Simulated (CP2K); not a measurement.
# BH2O (SMILES B[O]): UPBE/DZVP-MOLOPT-SR-GTH (core potential)

Aim: the energy change on altering one bond length of BH2O at UPBE/DZVP-MOLOPT-SR-GTH (core potential), from 2 runs. 

The results are computed with CP2K 2026.2.

1 further run of the same task is left out (set aside as unsound or not needed).

## Step 1: Starting point

The species is BH2O (4 atoms), meant as a doublet with charge 0. As SMILES, `B[O]`. The coordinates come from a PBE0-D4/def2-TZVP relaxation.

Bond lengths: B1–O2 1.281 Å, B1–H3 1.211 Å, B1–H4 1.211 Å. Angles: O2–B1–H3 119.9°, O2–B1–H4 119.9°, H3–B1–H4 120.2°.

## Step 2: The energy at UPBE/DZVP-MOLOPT-SR-GTH (core potential)

The input, molecule.xyz:

```xyz
4

B     -0.001100    -0.010300    -0.015100
O      1.025300    -0.340800     0.676900
H     -1.052600    -0.587700     0.151600
H      0.083900     0.878500    -0.833600
```

The input, qs.inp:

```
&GLOBAL
    PROJECT qs
    RUN_TYPE ENERGY
    PRINT_LEVEL MEDIUM
&END

&FORCE_EVAL
    METHOD Quickstep
    &DFT
        BASIS_SET_FILE_NAME BASIS_MOLOPT
        POTENTIAL_FILE_NAME GTH_POTENTIALS
        MULTIPLICITY 2
        UNRESTRICTED_KOHN_SHAM T
        # Quickstep
        &QS
            METHOD GPW
            EPS_DEFAULT 1.0E-10
        &END
        # real-space grids
        &MGRID
            CUTOFF 400
            REL_CUTOFF 50
            NGRIDS 4
        &END
        # cluster boundary conditions
        &POISSON
            PERIODIC NONE
            POISSON_SOLVER MULTIPOLE
        &END
        &SCF
            SCF_GUESS ATOMIC
            EPS_SCF 1.0E-05
            MAX_SCF 40
            &OT
                MINIMIZER DIIS
                PRECONDITIONER FULL_ALL
            &END
            &OUTER_SCF
                EPS_SCF 1.0E-05
                MAX_SCF 2
            &END
        &END
        # exchange and correlation
        &XC
            &XC_FUNCTIONAL PBE
            &END
        &END
        # extra output
        &PRINT
            &MOMENTS
                PERIODIC F
                REFERENCE COM
                MAX_MOMENT 1
            &END
            &MO_CUBES
                NLUMO 2
                NHOMO -1
                WRITE_CUBE F
            &END
            &HIRSHFELD OFF
            &END
        &END
    &END
    # atoms, cell and kinds
    &SUBSYS
        &CELL
            ABC 9.1 8.5 8.5
            PERIODIC NONE
        &END
        &TOPOLOGY
            COORD_FILE_NAME molecule.xyz
            COORD_FILE_FORMAT XYZ
            &CENTER_COORDINATES
            &END
        &END
        &KIND B
            BASIS_SET DZVP-MOLOPT-SR-GTH-q3
            POTENTIAL GTH-PBE-q3
        &END
        &KIND O
            BASIS_SET DZVP-MOLOPT-SR-GTH-q6
            POTENTIAL GTH-PBE-q6
        &END
        &KIND H
            BASIS_SET DZVP-MOLOPT-SR-GTH-q1
            POTENTIAL GTH-PBE-q1
        &END
    &END
&END
```

Run with:

```console
$ OMP_NUM_THREADS=1 cp2k.psmp -i qs.inp > qs.out 2>&1
```

Standard output:

```text
CP2K| version string:                                       CP2K version 2026.2
[...]
 GLOBAL| Method name                                                        CP2K
[...]
 GLOBAL| Run type                                                         ENERGY
[...]
 DFT| Spin unrestricted (spin-polarized) Kohn-Sham calculation               UKS
 DFT| Multiplicity                                                             2
[...]
 DFT| Charge                                                                   0
[...]
 FUNCTIONAL| PBE:
 QS| Method:                                                                 GPW
[...]
 QS| Density cutoff [a.u.]:                                                200.0
[...]
 QS| Relative density cutoff [a.u.]:                                        25.0
[...]
                             - Atoms:                                          4
[...]
                             - Spherical basis functions:                     36
[...]
 Number of electrons:                                                          6
[...]
     1 OT DIIS     0.15E+00    2.5     0.12237969       -18.6600675883 -1.87E+01
[...]
    23 OT DIIS     0.15E+00    3.0     0.00000885       -19.9927476942 -1.28E-08
  *** SCF run converged in    23 steps ***
[...]
  Overlap energy of the core charge distribution:               0.00000662904635
  Self energy of the core charge distribution:                -50.40659398043267
  Core Hamiltonian energy:                                     14.74157967297907
  Hartree energy:                                              20.87320464210035
  Exchange-correlation energy:                                 -5.20094465790765
  Total energy:                                               -19.99274769421455
[...]
                     Mulliken Population Analysis
 #  Atom  Element  Kind  Atomic population (alpha,beta) Net charge  Spin moment
       1     B        1         1.542033     1.558762    -0.100796    -0.016729
       2     O        2         3.413743     2.678080    -0.091823     0.735664
       3     H        3         0.522111     0.381613     0.096276     0.140498
       4     H        3         0.522112     0.381545     0.096343     0.140568
 # Total charge and spin        6.000000     5.000000     0.000000     1.000000
[...]
  Dipole moment [Debye]
    X= -0.1305150E+01 Y=  0.4209867E+00 Z= -0.8821782E+00  Total=      1.6306087
[...]
 HOMO - LUMO gap [eV] :    3.185411
 ENERGY| Total FORCE_EVAL ( QS ) energy [hartree]            -19.992747694214554
[...]
```

It took 77 s on 1 thread of Intel Xeon at 2.70GHz, shared host; peak memory 0.81 GiB.

## Step 3: The distorted shape, same level

The input, molecule.xyz:

```xyz
4

B      0.524656     0.278404    -0.098451
O      1.551056    -0.052096     0.593549
H     -1.052600    -0.587700     0.151600
H      0.609656     1.167204    -0.916951
```

The input, calc.inp:

```
&GLOBAL
  PROJECT_NAME calc
  RUN_TYPE ENERGY
  PRINT_LEVEL MEDIUM
&END GLOBAL

&FORCE_EVAL
  METHOD Quickstep
  &DFT
    BASIS_SET_FILE_NAME BASIS_MOLOPT
    POTENTIAL_FILE_NAME GTH_POTENTIALS
    MULTIPLICITY 2
    UKS T
    &QS
      METHOD GPW
      EPS_DEFAULT 1.0E-10
    &END QS
    &MGRID
      CUTOFF 400
      REL_CUTOFF 50
      NGRIDS 4
    &END MGRID
    &POISSON
      PERIODIC NONE
      POISSON_SOLVER MULTIPOLE
    &END POISSON
    &SCF
      SCF_GUESS ATOMIC
      EPS_SCF 1.0E-05
      MAX_SCF 40
      &OT
        MINIMIZER DIIS
        PRECONDITIONER FULL_ALL
      &END OT
      &OUTER_SCF
        EPS_SCF 1.0E-05
        MAX_SCF 2
      &END OUTER_SCF
    &END SCF
    &XC
      &XC_FUNCTIONAL PBE
      &END XC_FUNCTIONAL
    &END XC
    &PRINT
      &MOMENTS
        PERIODIC F
        REFERENCE COM
        MAX_MOMENT 1
      &END MOMENTS
      &MO_CUBES
        NLUMO 2
        NHOMO -1
        WRITE_CUBE F
      &END MO_CUBES
      &HIRSHFELD OFF
      &END HIRSHFELD
    &END PRINT
  &END DFT
  &SUBSYS
    &CELL
      ABC 9.6 8.8 8.5
      PERIODIC NONE
    &END CELL
    &TOPOLOGY
      COORD_FILE_NAME molecule.xyz
      COORD_FILE_FORMAT XYZ
      &CENTER_COORDINATES
      &END CENTER_COORDINATES
    &END TOPOLOGY
    &KIND B
      BASIS_SET DZVP-MOLOPT-SR-GTH-q3
      POTENTIAL GTH-PBE-q3
    &END KIND
    &KIND O
      BASIS_SET DZVP-MOLOPT-SR-GTH-q6
      POTENTIAL GTH-PBE-q6
    &END KIND
    &KIND H
      BASIS_SET DZVP-MOLOPT-SR-GTH-q1
      POTENTIAL GTH-PBE-q1
    &END KIND
  &END SUBSYS
&END FORCE_EVAL
```

Run with:

```console
$ OMP_NUM_THREADS=1 cp2k.psmp calc.inp > calc.out
```

Standard output:

```text
CP2K| version string:                                       CP2K version 2026.2
[...]
 GLOBAL| Method name                                                        CP2K
[...]
 GLOBAL| Run type                                                         ENERGY
[...]
 DFT| Spin unrestricted (spin-polarized) Kohn-Sham calculation               UKS
 DFT| Multiplicity                                                             2
[...]
 DFT| Charge                                                                   0
[...]
 FUNCTIONAL| PBE:
 QS| Method:                                                                 GPW
[...]
 QS| Density cutoff [a.u.]:                                                200.0
[...]
 QS| Relative density cutoff [a.u.]:                                        25.0
[...]
                             - Atoms:                                          4
[...]
                             - Spherical basis functions:                     36
[...]
 Number of electrons:                                                          6
[...]
     1 OT DIIS     0.15E+00    2.4     0.13633245       -18.7388086898 -1.87E+01
[...]
    32 OT DIIS     0.15E+00    2.5     0.00000984       -19.9391426919 -1.12E-08
  *** SCF run converged in    32 steps ***
[...]
  Overlap energy of the core charge distribution:               0.00000554894963
  Self energy of the core charge distribution:                -50.40659398043267
  Core Hamiltonian energy:                                     14.53089387695293
  Hartree energy:                                              21.04732421712310
  Exchange-correlation energy:                                 -5.11077235452106
  Total energy:                                               -19.93914269192807
[...]
                     Mulliken Population Analysis
 #  Atom  Element  Kind  Atomic population (alpha,beta) Net charge  Spin moment
       1     B        1         1.564137     1.631554    -0.195691    -0.067417
       2     O        2         3.328355     2.797686    -0.126041     0.530670
       3     H        3         0.618038     0.172635     0.209327     0.445403
       4     H        3         0.489470     0.398125     0.112405     0.091344
 # Total charge and spin        6.000000     5.000000    -0.000000     1.000000
[...]
  Dipole moment [Debye]
    X= -0.2021391E+01 Y=  0.2896660E+00 Z= -0.1021442E+01  Total=      2.2832594
[...]
 HOMO - LUMO gap [eV] :    3.116008
 ENERGY| Total FORCE_EVAL ( QS ) energy [hartree]            -19.939142691928073
[...]
```

It took 87 s on 1 thread of Intel Xeon at 2.70GHz, shared host; peak memory 0.82 GiB.

## Step 4: What came out

Level: UPBE/DZVP-MOLOPT-SR-GTH (core potential).

| quantity | value |
| --- | --- |
| first shape: total energy | -19.99275 Eh |
| first shape: dipole moment | 1.63 D |
| first shape: HOMO energy (highest over α and β) | -7.58 eV |
| first shape: LUMO energy (lowest over α and β) | -5.58 eV |
| first shape: ⟨S²⟩ | 0.755 |
| distorted shape: total energy | -19.93914 Eh |
| distorted shape: dipole moment | 2.28 D |
| distorted shape: HOMO energy (highest over α and β) | -7.38 eV |
| distorted shape: LUMO energy (lowest over α and β) | -5.41 eV |
| distorted shape: ⟨S²⟩ | 0.772 |
| energy change with the B1–H3 bond stretched from 1.211 to 1.817 Å | 1.459 eV |

**Reading.** With the B1–H3 bond stretched from 1.211 to 1.817 Å the energy rises by 1.46 eV (34 kcal/mol). The first shape isn't relaxed at this level, so the change isn't measured from a minimum.
